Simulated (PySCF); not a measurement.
propene (C3H6), SMILES C=CC. Atoms are numbered in the order given.

```xyz
9

C     -0.1633     1.2269     0.0000
C      0.4541    -0.1314     0.0000
C     -0.2199    -1.2763     0.0000
H      0.1524     1.8017     0.8769
H      0.1524     1.8017    -0.8769
H     -1.2536     1.1701     0.0000
H      1.5429    -0.1629     0.0000
H     -1.3060    -1.2917     0.0000
H      0.2871    -2.2342     0.0000
```

Geometry optimised at r2SCAN-D4/def2-TZVP.

All values below come from PBE/def2-TZVPD (PySCF).

Mulliken values depend strongly on the basis, most of all with diffuse functions as here. ESP charges are fitted to the potential on shells at 1.4 to 2.0 van der Waals radii. Atomic charges (e):

| atom | IAO | meta-Löwdin | Mulliken | ESP fit |
|---|---|---|---|---|
| C1 | -0.44 | -0.35 | -0.71 | (withheld) |
| C2 | -0.12 | -0.09 | 0.20 | 0.21 |
| C3 | -0.34 | -0.28 | -0.72 | (withheld) |
| H4 | 0.16 | 0.13 | 0.20 | (withheld) |
| H5 | 0.16 | 0.13 | 0.20 | (withheld) |
| H6 | 0.15 | 0.12 | 0.21 | (withheld) |
| H7 | 0.14 | 0.11 | 0.23 | 0.06 |
| H8 | 0.14 | 0.11 | 0.19 | 0.23 |
| H9 | 0.15 | 0.12 | 0.19 | 0.21 |

### Question
Some entries are withheld; supply them. (Estimate from the structure and the level; the computed values follow.)

### Answer

- C1, ESP fit: -0.49
- C3, ESP fit: -0.64
- H4, ESP fit: 0.14
- H5, ESP fit: 0.14
- H6, ESP fit: 0.15
